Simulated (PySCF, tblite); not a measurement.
# C5H5P: protonation, NMR shifts

Aim: compute the protonation, NMR shifts of C5H5P (`c1ccpcc1`).

Computed with tblite 0.8.0 and PySCF 2.14.0 and routines of our own; the level stands in each step. Atoms count from 0.

### 1 The starting structure

11 atoms, charge 0, multiplicity 1; geometry from: start built from the parent or by distance geometry.

### 2 Relaxing the molecule with GFN2-xTB

Job settings and geometry (Å):

```
{"job": {"kind": "relax", "xc": "GFN2-xTB", "basis": "xTB"}, "charge": 0, "multiplicity": 1}
C     -0.217200     1.041500     0.047800
C     -1.292000     0.191800    -0.040500
C     -1.181600    -1.191200    -0.088300
P      0.413600    -1.853200    -0.115200
C      1.581800    -0.575400     0.013800
C      1.085300     0.714900     0.054600
H     -0.475200     2.125400     0.096300
H     -2.288300     0.612500    -0.011100
H     -2.070600    -1.811700    -0.146200
H      2.638100    -0.762700     0.020300
H      1.816800     1.513400     0.116600
```

Launch:

```sh
$ OMP_NUM_THREADS=1 python redox_run.py task.json out
```

One launch serves the whole session: the jobs run in the order shown.

The program printed:

```text
step      E/eV     max force
  0    -427.58949    2.906
  1    -427.74488    1.729
  2    -427.81902    0.673
  3    -427.87818    0.544
  4    -427.89937    0.385
  5    -427.91939    0.350
  6    -427.92927    0.258
  7    -427.93462    0.203
  8    -427.93634    0.097
  9    -427.93706    0.082
 10    -427.93759    0.076
 11    -427.93791    0.056
 12    -427.93802    0.023
 13    -427.93807    0.025
 14    -427.93811    0.021
 15    -427.93813    0.013
 16    -427.93814    0.007
```

The steps of the relaxation:

| step | energy from step 0 (eV) | largest force (eV/Å) |
| --- | --- | --- |
| 0 | 0.0000 | 2.9056 |
| 1 | -0.1554 | 1.7286 |
| 2 | -0.2295 | 0.6734 |
| 3 | -0.2887 | 0.5435 |
| 4 | -0.3099 | 0.3854 |
| 5 | -0.3299 | 0.3500 |
| 6 | -0.3398 | 0.2582 |
| 7 | -0.3451 | 0.2026 |
| 8 | -0.3468 | 0.0965 |
| 9 | -0.3476 | 0.0825 |
| 10 | -0.3481 | 0.0757 |
| 11 | -0.3484 | 0.0562 |
| 12 | -0.3485 | 0.0226 |
| 13 | -0.3486 | 0.0246 |
| 14 | -0.3486 | 0.0211 |
| 15 | -0.3486 | 0.0135 |
| 16 | -0.3486 | 0.0071 |

Distances of close pairs at the start and the end, largest changes first:

| bond | before (Å) | after (Å) | change (Å) |
| --- | --- | --- | --- |
| C0–C5 | 1.343 | 1.386 | +0.043 |
| C0–H6 | 1.115 | 1.081 | -0.035 |
| C0–C1 | 1.373 | 1.386 | +0.013 |
| C4–H9 | 1.073 | 1.083 | +0.011 |
| C1–C2 | 1.388 | 1.379 | -0.009 |
| C2–P3 | 1.727 | 1.734 | +0.007 |
| C4–C5 | 1.383 | 1.379 | -0.004 |
| C2–H8 | 1.086 | 1.083 | -0.002 |

The final coordinates are the input of the step that follows.

### 3 Harmonic vibrations with GFN2-xTB

Job settings and geometry (Å):

```
{"job": {"kind": "ir", "xc": "GFN2-xTB", "basis": "xTB"}, "charge": 0, "multiplicity": 1}
C     -0.247553     1.117086     0.048329
C     -1.288843     0.204835    -0.021937
C     -1.099986    -1.159096    -0.093723
P      0.437915    -1.960758    -0.105629
C      1.490939    -0.586647    -0.002507
C      1.083112     0.729016     0.058900
H     -0.482166     2.170735     0.098639
H     -2.303393     0.584243    -0.020282
H     -1.973868    -1.797315    -0.146678
H      2.553542    -0.797061     0.013818
H      1.841149     1.500304     0.119142
```

The program printed:

```text
mode    cm-1     km/mol
  1     246.5      0.31
  2     309.2      0.00
  3     435.2      1.01
  4     518.2      0.55
  5     572.3      3.43
  6     689.1     21.47
  7     812.0      2.87
  8     823.5      0.04
  9     833.1      1.86
 10     873.6      0.11
 11     880.1      0.01
 12     922.4      0.00
 13     930.5      0.00
 14    1056.3      2.47
 15    1138.8      1.29
 16    1204.4      0.01
 17    1211.8      0.31
 18    1284.5      1.99
 19    1377.8      0.10
 20    1386.5      0.02
 21    1513.4      0.87
 22    1561.5      5.53
 23    3034.0      1.10
 24    3035.8     26.00
 25    3046.2      8.43
 26    3047.2     81.65
 27    3079.9     49.85
ZPE 214.275  H(298)-E 230.052  G(298)-E 140.725 kJ/mol  S 299.60 J/(mol K)
```

Which atoms move in the most intense modes:

| cm⁻¹ | km/mol | atoms |
| --- | --- | --- |
| 572 | 3.4 | C0 21 %, C1 15 %, C5 15 %, C2 14 % |
| 689 | 21.5 | H6 23 %, H9 20 %, H8 20 %, H10 12 % |
| 812 | 2.9 | P3 27 %, C1 21 %, C5 21 % |
| 1562 | 5.5 | C5 30 %, C1 30 %, C4 12 %, C2 12 % |
| 3036 | 26.0 | H9 38 %, H10 25 %, H8 16 %, H7 13 % |
| 3046 | 8.4 | H7 41 %, H8 27 %, H9 10 %, H10 10 % |
| 3047 | 81.7 | H10 46 %, H9 24 %, H7 16 % |
| 3080 | 49.9 | H6 87 % |

### 4 Relaxing the molecule at PBE0-D3(BJ)/def2-SVP

The job, as its differences from that of step 3:

```diff
@@ -1,2 +1,2 @@
-{"job": {"kind": "ir", "xc": "GFN2-xTB", "basis": "xTB"}, "charge": 0, "multiplicity": 1}
+{"job": {"xc": "PBE0", "basis": "def2-SVP", "d3": "d3bj", "grid": 1, "kind": "geom"}, "charge": 0, "multiplicity": 1}
 C     -0.247553     1.117086     0.048329
```

The program printed:

```text
step   0  E = -534.28024585  max force = 0.009245
step   1  E = -534.28122727  max force = 0.001562
step   2  E = -534.28123332  max force = 0.000145
optimisation converged
```

Run time: 13 s. Hardware: 1 thread of Arm Neoverse V1, shared host; peak memory 0.47 GiB.

Step by step:

| step | energy from step 0 (eV) | largest force component (eV/Å) |
| --- | --- | --- |
| 0 | 0.0000 | 0.4754 |
| 1 | -0.0267 | 0.0803 |
| 2 | -0.0269 | 0.0075 |

Close pairs (by a distance rule), those that changed most:

| bond | before (Å) | after (Å) | change (Å) |
| --- | --- | --- | --- |
| C1–C2 | 1.379 | 1.391 | +0.013 |
| C4–C5 | 1.379 | 1.391 | +0.013 |
| C0–H6 | 1.081 | 1.093 | +0.012 |
| C4–H9 | 1.083 | 1.095 | +0.012 |
| C2–H8 | 1.083 | 1.095 | +0.012 |
| C5–H10 | 1.083 | 1.095 | +0.012 |
| C1–H7 | 1.083 | 1.095 | +0.012 |
| C0–C5 | 1.386 | 1.396 | +0.010 |

The end geometry stands in the next job.

| at the end point | value |
| --- | --- |
| point group (found at 0.08 Å tolerance) | C2v |
| rotational constants (GHz, main isotopes) | 5.114, 3.494, 2.076 |
| dipole moment (D) | 1.67 |

### 5 Harmonic vibrations (C5H5P): PBE0-D3(BJ)/def2-SVP

Job settings and geometry (Å):

```
{"job": {"xc": "PBE0", "basis": "def2-SVP", "d3": "d3bj", "grid": 2, "kind": "hessian"}, "charge": 0, "multiplicity": 1}
C     -0.250824     1.123488     0.051556
C     -1.298209     0.203816    -0.021186
C     -1.101078    -1.171687    -0.093298
P      0.442857    -1.969076    -0.104816
C      1.499135    -0.592883    -0.004779
C      1.089847     0.735395     0.059351
H     -0.489667     2.188578     0.105002
H     -2.323655     0.587751    -0.021701
H     -1.985873    -1.815197    -0.147736
H      2.574680    -0.800284     0.007551
H      1.853798     1.517539     0.119347
```

The program printed:

```text
coarse grid: 10160 points
cycle   1  E = -534.1924780257  dE =  7.982e-01  |g| = 2.718e-01  |ddm| = 3.861e+00
cycle   2  E = -534.1829319573  dE =  9.546e-03  |g| = 3.302e-01  |ddm| = 6.709e-01
cycle   3  E = -534.2136063696  dE = -3.067e-02  |g| = 5.035e-02  |ddm| = 4.723e-01
cycle   4  E = -534.2143734155  dE = -7.670e-04  |g| = 2.330e-02  |ddm| = 1.443e-01
cycle   5  E = -534.2145452480  dE = -1.718e-04  |g| = 9.299e-03  |ddm| = 4.230e-02
cycle   6  E = -534.2145685286  dE = -2.328e-05  |g| = 1.625e-03  |ddm| = 1.095e-02
cycle   7  E = -534.2145692482  dE = -7.196e-07  |g| = 1.035e-04  |ddm| = 2.772e-03
final grid: 94832 points
cycle   8  E = -534.2812519959  dE = -1.270e-05  |g| = 7.301e-03  |ddm| = 2.927e-02
cycle   9  E = -534.2812297053  dE =  2.229e-05  |g| = 1.105e-02  |ddm| = 2.196e-02
cycle  10  E = -534.2812676821  dE = -3.798e-05  |g| = 9.054e-04  |ddm| = 1.620e-02
cycle  11  E = -534.2812679650  dE = -2.829e-07  |g| = 3.106e-04  |ddm| = 1.841e-03
cycle  12  E = -534.2812679911  dE = -2.610e-08  |g| = 6.401e-05  |ddm| = 4.106e-04
cycle  13  E = -534.2812679922  dE = -1.060e-09  |g| = 1.482e-05  |ddm| = 9.171e-05
cycle  14  E = -534.2812679922  dE = -5.798e-11  |g| = 5.003e-06  |ddm| = 3.733e-05
converged SCF energy = -534.2812679922

mode    cm-1
  1     303.1
  2     356.9
  3     470.8
  4     547.6
  5     635.5
  6     714.0
  7     787.4
  8     803.3
  9     840.9
 10     920.2
 11     922.3
 12    1002.3
 13    1031.4
 14    1031.8
 15    1116.5
 16    1195.3
 17    1199.1
 18    1323.4
 19    1428.1
 20    1447.0
 21    1592.1
 22    1638.0
 23    3179.1
 24    3183.1
 25    3197.7
 26    3199.7
 27    3218.5
ZPE 223.015  H(298)-E 238.106  G(298)-E 149.977 kJ/mol  S 295.58 J/(mol K)
```

It took 2.9 min on 1 thread of Arm Neoverse V1, shared host; peak memory 1.6 GiB.

Zero-point energy 223.01 kJ/mol (xTB gave 214.28).

### 6 Single point (C5H5P): wB97X-D3(BJ)/def2-TZVP

Geometry: PBE0-D3(BJ)/def2-SVP.

The job, as its differences from that of step 5:

```diff
@@ -1,2 +1,2 @@
-{"job": {"xc": "PBE0", "basis": "def2-SVP", "d3": "d3bj", "grid": 2, "kind": "hessian"}, "charge": 0, "multiplicity": 1}
+{"job": {"kind": "sp", "xc": "wB97X", "basis": "def2-TZVP", "d3": "d3bj", "grid": 2}, "charge": 0, "multiplicity": 1}
 C     -0.250824     1.123488     0.051556
```

The program printed:

```text
coarse grid: 10160 points
cycle   1  E = -535.0588079704  dE =  1.119e+00  |g| = 2.220e-01  |ddm| = 2.844e+00
cycle   2  E = -535.0767059968  dE = -1.790e-02  |g| = 6.445e-02  |ddm| = 4.021e-01
cycle   3  E = -535.0779445347  dE = -1.239e-03  |g| = 3.542e-02  |ddm| = 1.614e-01
cycle   4  E = -535.0783223286  dE = -3.778e-04  |g| = 1.185e-02  |ddm| = 7.433e-02
cycle   5  E = -535.0783610513  dE = -3.872e-05  |g| = 3.387e-03  |ddm| = 1.656e-02
cycle   6  E = -535.0783654509  dE = -4.400e-06  |g| = 1.019e-03  |ddm| = 6.817e-03
final grid: 94832 points
cycle   7  E = -535.0639555763  dE = -3.739e-05  |g| = 2.770e-03  |ddm| = 4.151e-02
cycle   8  E = -535.0639567571  dE = -1.181e-06  |g| = 2.484e-03  |ddm| = 4.874e-03
cycle   9  E = -535.0639583345  dE = -1.577e-06  |g| = 3.039e-04  |ddm| = 2.969e-03
cycle  10  E = -535.0639584285  dE = -9.394e-08  |g| = 1.639e-04  |ddm| = 9.942e-04
cycle  11  E = -535.0639584497  dE = -2.122e-08  |g| = 1.017e-04  |ddm| = 5.444e-04
cycle  12  E = -535.0639584574  dE = -7.665e-09  |g| = 2.639e-05  |ddm| = 3.561e-04
converged SCF energy = -535.0639584574
```

Run time: 12 s. Hardware: 1 thread of Arm Neoverse V1, shared host; peak memory 0.77 GiB.

### 7 Geometry optimisation with GFN2-xTB

This step treats C₅H₆P+, `c1cc[pH+]cc1`.

Job settings and geometry (Å):

```
{"job": {"kind": "relax", "xc": "GFN2-xTB", "basis": "xTB"}, "charge": 1, "multiplicity": 1}
C     -0.234600     1.117400     0.046300
C     -1.308900     0.212500    -0.044200
C     -1.083600    -1.179300    -0.090100
P      0.440400    -1.954500    -0.125400
C      1.495900    -0.596700     0.006600
C      1.078800     0.733700     0.050600
H     -0.489200     2.194400     0.094000
H     -2.312200     0.596800    -0.016700
H     -1.976900    -1.822000    -0.149000
H      2.565300    -0.803000     0.012900
H      1.846900     1.513600     0.112500
H      0.985100    -2.397000    -1.321200
```

The program printed:

```text
step      E/eV     max force
  0    -428.87802    2.811
  1    -429.01526    0.991
  2    -429.06508    0.704
  3    -429.13151    0.650
  4    -429.15795    0.635
  5    -429.19798    0.514
  6    -429.22735    0.525
  7    -429.25679    0.569
  8    -429.28468    0.530
  9    -429.31151    0.437
 10    -429.33270    0.426
 11    -429.35490    0.444
 12    -429.37291    0.393
 13    -429.38431    0.317
 14    -429.39297    0.287
 15    -429.40173    0.301
 16    -429.40938    0.266
 17    -429.41586    0.232
 18    -429.42163    0.234
 19    -429.42738    0.363
 20    -429.43368    0.276
 21    -429.44114    0.227
 22    -429.44809    0.206
 23    -429.45113    0.185
 24    -429.45715    0.191
 25    -429.46028    0.145
 26    -429.46326    0.118
 27    -429.46540    0.196
 28    -429.46655    0.138
 29    -429.46740    0.082
 30    -429.46778    0.043
 31    -429.46815    0.040
 32    -429.46855    0.052
 33    -429.46886    0.057
 34    -429.46908    0.043
 35    -429.46926    0.036
 36    -429.46938    0.029
 37    -429.46944    0.016
 38    -429.46947    0.015
 39    -429.46948    0.015
 40    -429.46951    0.021
 41    -429.46954    0.021
 42    -429.46956    0.016
 43    -429.46958    0.012
 44    -429.46960    0.013
 45    -429.46962    0.017
 46    -429.46965    0.018
 47    -429.46968    0.014
 48    -429.46970    0.009
```

Along the way: (not every step is listed)

| step | energy from step 0 (eV) | largest force (eV/Å) |
| --- | --- | --- |
| 0 | 0.0000 | 2.8107 |
| 1 | -0.1372 | 0.9908 |
| 2 | -0.1871 | 0.7042 |
| 3 | -0.2535 | 0.6504 |
| 4 | -0.2799 | 0.6351 |
| 5 | -0.3200 | 0.5141 |
| 6 | -0.3493 | 0.5247 |
| 7 | -0.3788 | 0.5694 |
| 8 | -0.4067 | 0.5303 |
| 11 | -0.4769 | 0.4441 |
| 14 | -0.5149 | 0.2871 |
| 17 | -0.5378 | 0.2317 |
| 20 | -0.5557 | 0.2759 |
| 23 | -0.5731 | 0.1851 |
| 26 | -0.5852 | 0.1181 |
| 29 | -0.5894 | 0.0824 |
| 32 | -0.5905 | 0.0520 |
| 35 | -0.5912 | 0.0361 |
| 38 | -0.5915 | 0.0154 |
| 41 | -0.5915 | 0.0205 |
| 43 | -0.5916 | 0.0116 |
| 44 | -0.5916 | 0.0135 |
| 45 | -0.5916 | 0.0174 |
| 46 | -0.5916 | 0.0180 |
| 47 | -0.5917 | 0.0136 |
| 48 | -0.5917 | 0.0088 |

Close pairs (by a distance rule), those that changed most:

| bond | before (Å) | after (Å) | change (Å) |
| --- | --- | --- | --- |
| C0–H6 | 1.108 | 1.080 | -0.028 |
| C0–C5 | 1.368 | 1.392 | +0.024 |
| C1–C2 | 1.411 | 1.390 | -0.021 |
| C2–H8 | 1.102 | 1.082 | -0.020 |
| P3–C4 | 1.725 | 1.709 | -0.016 |
| C5–H10 | 1.096 | 1.081 | -0.015 |
| C0–C1 | 1.408 | 1.392 | -0.015 |
| P3–H11 | 1.387 | 1.379 | -0.008 |

The next job starts from the end point, and lists it.

### 8 Vibrational analysis with GFN2-xTB

Job settings and geometry (Å):

```
{"job": {"kind": "ir", "xc": "GFN2-xTB", "basis": "xTB"}, "charge": 1, "multiplicity": 1}
C     -0.248052     1.122384     0.146751
C     -1.290496     0.217830    -0.035988
C     -1.120662    -1.134587    -0.307761
P      0.471857    -1.746012    -0.417987
C      1.594072    -0.480178    -0.172785
C      1.103658     0.795017     0.082092
H     -0.505253     2.150782     0.352743
H     -2.302654     0.590456     0.037665
H     -1.982627    -1.774577    -0.438960
H      2.660708    -0.656455    -0.207556
H      1.824393     1.585461     0.237955
H      0.802049    -3.054356    -0.699998
```

The program printed:

```text
mode    cm-1     km/mol
  1      93.9     10.97
  2     284.5     11.55
  3     328.7      0.01
  4     408.9     16.49
  5     490.0      0.22
  6     581.5     18.63
  7     647.3      0.01
  8     706.2     70.38
  9     795.0      0.00
 10     801.6      8.98
 11     872.1      0.04
 12     904.8      2.01
 13     928.2      0.01
 14     938.3      0.03
 15     949.3      3.81
 16    1018.3      0.40
 17    1099.1      1.06
 18    1176.7      0.00
 19    1196.2      0.44
 20    1242.4      2.45
 21    1314.6      2.98
 22    1362.9      0.00
 23    1484.4      8.74
 24    1509.4      0.09
 25    2354.1      2.09
 26    3062.3     28.58
 27    3064.7      4.91
 28    3083.9      0.42
 29    3085.7      6.56
 30    3103.3      4.67
ZPE 232.604  H(298)-E 250.578  G(298)-E 156.991 kJ/mol  S 313.89 J/(mol K)
```

Which atoms move in the most intense modes:

| cm⁻¹ | km/mol | atoms |
| --- | --- | --- |
| 94 | 11.0 | H11 43 %, P3 26 %, C2 12 %, C4 12 % |
| 284 | 11.6 | H11 40 %, C0 20 % |
| 409 | 16.5 | P3 41 %, C0 19 %, C4 12 %, C2 12 % |
| 582 | 18.6 | C0 18 %, C1 14 %, C5 14 %, C2 12 % |
| 706 | 70.4 | H8 24 %, H9 24 %, H6 21 % |
| 802 | 9.0 | C5 24 %, C1 24 %, P3 16 %, C0 15 % |
| 1484 | 8.7 | C0 54 %, C5 13 %, C1 13 % |
| 3062 | 28.6 | H9 60 %, H8 30 % |

### 9 Relaxing the molecule at PBE0-D3(BJ)/def2-SVP

This step treats C5H6P+, `c1cc[pH+]cc1`.

The job, as its differences from that of step 8:

```diff
@@ -1,2 +1,2 @@
-{"job": {"kind": "ir", "xc": "GFN2-xTB", "basis": "xTB"}, "charge": 1, "multiplicity": 1}
+{"job": {"xc": "PBE0", "basis": "def2-SVP", "d3": "d3bj", "grid": 1, "kind": "geom"}, "charge": 1, "multiplicity": 1}
 C     -0.248052     1.122384     0.146751
```

The program printed:

```text
step   0  E = -534.59943007  max force = 0.028883
step   1  E = -534.60108631  max force = 0.004085
step   2  E = -534.60109573  max force = 0.001510
step   3  E = -534.60114525  max force = 0.001230
step   4  E = -534.60115753  max force = 0.000327
optimisation converged
```

Wall time 24 s (1 thread of Arm Neoverse V1, shared host); peak memory 0.58 GiB.

Step by step:

| step | energy from step 0 (eV) | largest force component (eV/Å) |
| --- | --- | --- |
| 0 | 0.0000 | 1.4852 |
| 1 | -0.0451 | 0.2101 |
| 2 | -0.0453 | 0.0776 |
| 3 | -0.0467 | 0.0632 |
| 4 | -0.0470 | 0.0168 |

Distances of close pairs at the start and the end, largest changes first:

| bond | before (Å) | after (Å) | change (Å) |
| --- | --- | --- | --- |
| P3–H11 | 1.379 | 1.402 | +0.024 |
| C2–P3 | 1.709 | 1.693 | -0.016 |
| P3–C4 | 1.709 | 1.693 | -0.016 |
| C5–H10 | 1.081 | 1.094 | +0.013 |
| C1–H7 | 1.081 | 1.094 | +0.013 |
| C0–H6 | 1.080 | 1.093 | +0.013 |
| C2–H8 | 1.082 | 1.093 | +0.012 |
| C4–H9 | 1.082 | 1.093 | +0.012 |

The next job starts from the end point, and lists it.

| at the end point | value |
| --- | --- |
| point group (found at 0.08 Å tolerance) | C2v |
| rotational constants (GHz, main isotopes) | 4.796, 3.712, 2.092 |

### 10 Harmonic vibrations (C5H6P+, c1cc[pH+]cc1): PBE0-D3(BJ)/def2-SVP

Job settings and geometry (Å):

```
{"job": {"xc": "PBE0", "basis": "def2-SVP", "d3": "d3bj", "grid": 2, "kind": "hessian"}, "charge": 1, "multiplicity": 1}
C     -0.260049     1.122932     0.138324
C     -1.302219     0.206407    -0.046159
C     -1.120489    -1.151241    -0.311022
P      0.475976    -1.706326    -0.408607
C      1.606666    -0.470444    -0.162695
C      1.102738     0.806844     0.084365
H     -0.530232     2.162342     0.338886
H     -2.331489     0.571041     0.019570
H     -1.965220    -1.831636    -0.448195
H      2.680616    -0.672392    -0.195967
H      1.828579     1.609305     0.244980
H      0.821824    -3.038476    -0.676426
```

The program printed:

```text
coarse grid: 10776 points
cycle   1  E = -534.5007648793  dE =  1.199e+00  |g| = 3.032e-01  |ddm| = 3.920e+00
cycle   2  E = -534.4575640946  dE =  4.320e-02  |g| = 4.710e-01  |ddm| = 1.040e+00
cycle   3  E = -534.5340313203  dE = -7.647e-02  |g| = 5.650e-02  |ddm| = 6.693e-01
cycle   4  E = -534.5345706856  dE = -5.394e-04  |g| = 3.573e-02  |ddm| = 8.595e-02
cycle   5  E = -534.5349084621  dE = -3.378e-04  |g| = 5.673e-03  |ddm| = 3.738e-02
cycle   6  E = -534.5349176021  dE = -9.140e-06  |g| = 8.836e-04  |ddm| = 6.958e-03
final grid: 100200 points
cycle   7  E = -534.6011678245  dE = -1.317e-05  |g| = 7.336e-03  |ddm| = 2.893e-02
cycle   8  E = -534.6011504773  dE =  1.735e-05  |g| = 1.034e-02  |ddm| = 1.835e-02
cycle   9  E = -534.6011834509  dE = -3.297e-05  |g| = 1.004e-03  |ddm| = 1.235e-02
cycle  10  E = -534.6011837950  dE = -3.440e-07  |g| = 3.087e-04  |ddm| = 1.626e-03
cycle  11  E = -534.6011838208  dE = -2.587e-08  |g| = 5.808e-05  |ddm| = 3.170e-04
cycle  12  E = -534.6011838217  dE = -8.442e-10  |g| = 1.675e-05  |ddm| = 8.189e-05
cycle  13  E = -534.6011838217  dE = -7.299e-11  |g| = 7.546e-06  |ddm| = 2.572e-05
converged SCF energy = -534.6011838217

mode    cm-1
  1     211.8
  2     369.3
  3     380.1
  4     459.2
  5     508.9
  6     628.9
  7     721.3
  8     801.6
  9     802.7
 10     807.1
 11     927.3
 12     933.4
 13     995.1
 14    1000.0
 15    1010.3
 16    1052.4
 17    1096.5
 18    1185.4
 19    1216.3
 20    1316.2
 21    1399.2
 22    1454.1
 23    1583.7
 24    1604.9
 25    2580.0
 26    3217.1
 27    3220.1
 28    3237.8
 29    3239.4
 30    3240.6
ZPE 246.435  H(298)-E 262.895  G(298)-E 172.428 kJ/mol  S 303.43 J/(mol K)
```

It took 3.5 min on 1 thread of Arm Neoverse V1, shared host; peak memory 1.7 GiB.

Zero-point energy 246.44 kJ/mol (xTB gave 232.60).

### 11 Single point (C5H6P+, c1cc[pH+]cc1): wB97X-D3(BJ)/def2-TZVP

Geometry: PBE0-D3(BJ)/def2-SVP.

The job, as its differences from that of step 10:

```diff
@@ -1,2 +1,2 @@
-{"job": {"xc": "PBE0", "basis": "def2-SVP", "d3": "d3bj", "grid": 2, "kind": "hessian"}, "charge": 1, "multiplicity": 1}
+{"job": {"kind": "sp", "xc": "wB97X", "basis": "def2-TZVP", "d3": "d3bj", "grid": 2}, "charge": 1, "multiplicity": 1}
 C     -0.260049     1.122932     0.138324
```

The program printed:

```text
coarse grid: 10776 points
cycle   1  E = -535.3625248758  dE =  1.573e+00  |g| = 3.333e-01  |ddm| = 2.981e+00
cycle   2  E = -535.3957933813  dE = -3.327e-02  |g| = 1.931e-01  |ddm| = 5.427e-01
cycle   3  E = -535.4044395388  dE = -8.646e-03  |g| = 5.855e-02  |ddm| = 2.569e-01
cycle   4  E = -535.4053374033  dE = -8.979e-04  |g| = 2.137e-02  |ddm| = 8.422e-02
cycle   5  E = -535.4054502919  dE = -1.129e-04  |g| = 3.785e-03  |ddm| = 2.293e-02
cycle   6  E = -535.4054551133  dE = -4.821e-06  |g| = 1.012e-03  |ddm| = 6.769e-03
final grid: 100200 points
cycle   7  E = -535.3904999767  dE = -3.612e-05  |g| = 3.019e-03  |ddm| = 3.781e-02
cycle   8  E = -535.3905009914  dE = -1.015e-06  |g| = 2.430e-03  |ddm| = 4.217e-03
cycle   9  E = -535.3905023428  dE = -1.351e-06  |g| = 1.788e-04  |ddm| = 1.866e-03
cycle  10  E = -535.3905023589  dE = -1.614e-08  |g| = 6.513e-05  |ddm| = 4.107e-04
cycle  11  E = -535.3905023609  dE = -2.027e-09  |g| = 3.576e-05  |ddm| = 1.059e-04
converged SCF energy = -535.3905023609
```

It took 12 s on 1 thread of Arm Neoverse V1, shared host; peak memory 0.76 GiB.

### 12 Single point (C₅H₅P): wB97X-D3(BJ)/def2-TZVP in toluene

Geometry: PBE0-D3(BJ)/def2-SVP.

Job settings and geometry (Å):

```
{"job": {"kind": "sp", "xc": "wB97X", "basis": "def2-TZVP", "d3": "d3bj", "grid": 2, "solvent": "toluene"}, "charge": 0, "multiplicity": 1}
C     -0.250824     1.123488     0.051556
C     -1.298209     0.203816    -0.021186
C     -1.101078    -1.171687    -0.093298
P      0.442857    -1.969076    -0.104816
C      1.499135    -0.592883    -0.004779
C      1.089847     0.735395     0.059351
H     -0.489667     2.188578     0.105002
H     -2.323655     0.587751    -0.021701
H     -1.985873    -1.815197    -0.147736
H      2.574680    -0.800284     0.007551
H      1.853798     1.517539     0.119347
```

The program printed:

```text
final grid: 94832 points
cycle   1  E = -535.0660936420  dE = -1.381e-04  |g| = 6.411e-03  |ddm| = 8.215e-02
cycle   2  E = -535.0661086355  dE = -1.499e-05  |g| = 3.800e-03  |ddm| = 5.123e-02
cycle   3  E = -535.0661127194  dE = -4.084e-06  |g| = 9.350e-04  |ddm| = 1.029e-02
cycle   4  E = -535.0661133302  dE = -6.107e-07  |g| = 5.411e-04  |ddm| = 1.415e-02
cycle   5  E = -535.0661134465  dE = -1.164e-07  |g| = 1.139e-04  |ddm| = 4.671e-03
cycle   6  E = -535.0661134602  dE = -1.364e-08  |g| = 4.160e-05  |ddm| = 1.846e-03
cycle   7  E = -535.0661134631  dE = -2.974e-09  |g| = 2.575e-05  |ddm| = 4.591e-04
converged SCF energy = -535.0661134631
```

It took 11 s on 1 thread of Arm Neoverse V1, shared host; peak memory 0.79 GiB.

[end of part 1 of 4]
